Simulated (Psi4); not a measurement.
# O3 (ozone) at MP3/def2-TZVPP

Aim: the vertical singlet–triplet gap of O3 (ozone) at MP3/def2-TZVPP, from 2 runs. 

Program for the calculation: Psi4 1.11.

3 further runs of the same task are left out: 2 that didn't finish, 1 set aside as unsound or not needed.

### Step 1. The system as given

The species is O3 (3 atoms), meant as a singlet with charge 0. SMILES: `O=[O+][O-]`. Geometry: relaxed at PBE0-D4/def2-TZVP.

Bond lengths: O1–O2 1.238 Å, O2–O3 1.238 Å. Angles: O1–O2–O3 118.4°.

### Step 2. The energy at MP3/def2-TZVPP

calc.inp reads:

```
memory 1600 mb

molecule m {
  O      0.848700    -0.535900     0.409500
  O     -0.228900    -0.317600    -0.159400
  O     -0.619800     0.853500    -0.250100
  symmetry c1
}

set globals {
  basis def2-TZVPP
  puream true
  e_convergence 1e-09
  d_convergence 1e-08
  scf_type pk
  num_frozen_docc 3
  mp_type conv
}

result, w = energy("mp3", return_wfn=True)
```

The run is started by

```sh
psi4 calc.inp calc.out -n 1
```

calc.out:

```text
[...]
  Running in c1 symmetry.
[...]
  Nuclear repulsion =   70.641648328371076
[...]
  Multiplicity = 1
[...]
  Nalpha       = 12
  Nbeta        = 12
[...]
    Number of basis functions: 93
[...]
   @RHF iter   1:  -224.20446337786012   -4.23445e-01   7.15543e-03 ADIIS/DIIS
[...]
   @RHF iter  12:  -224.36280830305699   -8.81073e-12   8.78453e-09 DIIS
[...]
    Orbital Energies [Eh]
    ---------------------
    Doubly Occupied:
       1A    -20.921617     2A    -20.700619     3A    -20.700553
       4A     -1.787943     5A     -1.456175     6A     -1.080929
       7A     -0.849056     8A     -0.810209     9A     -0.805125
      10A     -0.564089    11A     -0.545449    12A     -0.490914
[...]
  @RHF Final Energy:  -224.36280830305699
   => Energetics <=
    Nuclear Repulsion Energy =             70.6416483283710761
    One-Electron Energy =                -448.5835571292406030
    Two-Electron Energy =                 153.5791004978125613
    Total Energy =                       -224.3628083030569940
[...]
 Multipole Moments:
 ------------------------------------------------------------------------------------
     Multipole            Electronic (a.u.)      Nuclear  (a.u.)        Total (a.u.)
 ------------------------------------------------------------------------------------
 L = 1.  Multiply by 2.5417464519 to convert [e a0] to [Debye]
 Dipole X            :         -0.2197875            0.0000000           -0.2197875
 Dipole Y            :         -0.2527110            0.0000000           -0.2527110
 Dipole Z            :          0.0000000            0.0000000            0.0000000
 Magnitude           :                                                    0.3349170
[...]
	SCS-MP2 Total Energy (a.u.)        :  -225.09954594565144
	SOS-MP2 Total Energy (a.u.)        :  -225.08750843450528
[...]
	SOS-PI-MP2 Total Energy (a.u.)     :  -225.14325459846282
[...]
	MP2 Total Energy (a.u.)            :  -225.12362096794374
[...]
	SCS-MP3 Total Energy (a.u.)        :  -225.08950700039784
[...]
	MP3 Total Energy (a.u.)            :  -225.08346518692935
[...]
```

Wall time 19 s (1 thread of Intel Xeon Platinum 8259CL at 2.50GHz (Skylake/Cascade Lake), shared host); peak memory 0.84 GiB.

### Step 3. The triplet

input.in reads:

```
memory 1600 MB

molecule m {
  0 3
  O
  O 1 r2
  O 2 r3 1 a3

  r2 = 1.237951
  r3 = 1.237944
  a3 = 118.38229
  symmetry c1
  no_reorient
  no_com
}

set globals {
  basis           def2-TZVPP
  reference       uhf
  puream          true
  e_convergence   1e-09
  d_convergence   1e-08
  scf_type        pk
  num_frozen_docc 3
  maxiter         100
  mp_type         conv
}

e = energy('mp3')
print_variables()
```

The run is started by

```sh
psi4 -i input.in -o input.out -n 1
```

input.out:

```text
[...]
  Running in c1 symmetry.
[...]
  Nuclear repulsion =   70.641652559742099
[...]
  Multiplicity = 3
[...]
  Nalpha       = 13
  Nbeta        = 11
[...]
    Number of basis functions: 93
[...]
   @UHF iter   1:  -224.19674487863909   -4.15726e-01   6.44179e-03 ADIIS/DIIS
[...]
   @UHF iter  19:  -224.34415676170073   -9.57812e-12   9.01641e-09 DIIS
[...]
   @S^2 Observed:                2.074973268E+00
[...]
    Orbital Energies [Eh]
    ---------------------
    Alpha Occupied:
       1A    -20.895166     2A    -20.707217     3A    -20.707184
       4A     -1.818059     5A     -1.492530     6A     -1.153267
       7A     -0.937091     8A     -0.873454     9A     -0.838835
      10A     -0.648201    11A     -0.610856    12A     -0.600368
      13A     -0.521298
    Alpha Virtual:
      14A      0.288418    15A      0.356778    16A      0.433032
      17A      0.495778    18A      0.508240    19A      0.558904
      20A      0.602888    21A      0.608290    22A      0.608601
      23A      0.630475    24A      0.637194    25A      0.698380
[...]
  @UHF Final Energy:  -224.34415676170073
   => Energetics <=
    Nuclear Repulsion Energy =             70.6416525597420986
    One-Electron Energy =                -448.7423428508892584
    Two-Electron Energy =                 153.7565335294464148
    Total Energy =                       -224.3441567617007308
  UHF NO Occupations:
  HONO-2 :   11  A 1.9785816
  HONO-1 :   12  A 1.0000000
[...]
 Multipole Moments:
 ------------------------------------------------------------------------------------
     Multipole            Electronic (a.u.)      Nuclear  (a.u.)        Total (a.u.)
 ------------------------------------------------------------------------------------
 L = 1.  Multiply by 2.5417464519 to convert [e a0] to [Debye]
 Dipole X            :         -0.2059617            0.0000000           -0.2059617
 Dipole Y            :         -0.1228602            0.0000000           -0.1228602
 Dipole Z            :         -0.0000000            0.0000000           -0.0000000
 Magnitude           :                                                    0.2398226
[...]
	SCS-MP2 Total Energy (a.u.)        :  -225.00251942128807
	SOS-MP2 Total Energy (a.u.)        :  -224.98499114637102
[...]
	SOS-PI-MP2 Total Energy (a.u.)     :  -225.03428609903796
[...]
	MP2 Total Energy (a.u.)            :  -225.03757597112218
[...]
	SCS-MP3 Total Energy (a.u.)        :  -224.99849000762381
[...]
	MP3 Total Energy (a.u.)            :  -225.02145831646519
[...]
```

It took 30 s on 1 thread of Intel Xeon Platinum 8259CL at 2.50GHz (Skylake/Cascade Lake), shared host; peak memory 0.91 GiB.

### Step 4. Results

Level: MP3/def2-TZVPP, 3 core orbitals frozen.

| quantity | value |
| --- | --- |
| singlet: total energy | -225.08347 Eh |
| singlet: HOMO energy (Hartree–Fock orbitals) | -13.36 eV |
| singlet: LUMO energy (Hartree–Fock orbitals) | -0.75 eV |
| singlet: HOMO–LUMO gap (Hartree–Fock orbitals) | 12.60 eV |
| singlet: correlation energy (3 core orbitals frozen) | -720.7 mEh |
| triplet: total energy | -225.02146 Eh |
| triplet: HOMO energy (Hartree–Fock orbitals) (highest over α and β) | -11.56 eV |
| triplet: LUMO energy (Hartree–Fock orbitals) (lowest over α and β) | -1.32 eV |
| triplet: correlation energy (3 core orbitals frozen) | -677.3 mEh |
| triplet: ⟨S²⟩ of the reference determinant | 2.075 |
| vertical energy of the triplet above the singlet | 1.687 eV |

At this shape the triplet lies 1.69 eV (39 kcal/mol) above the singlet.
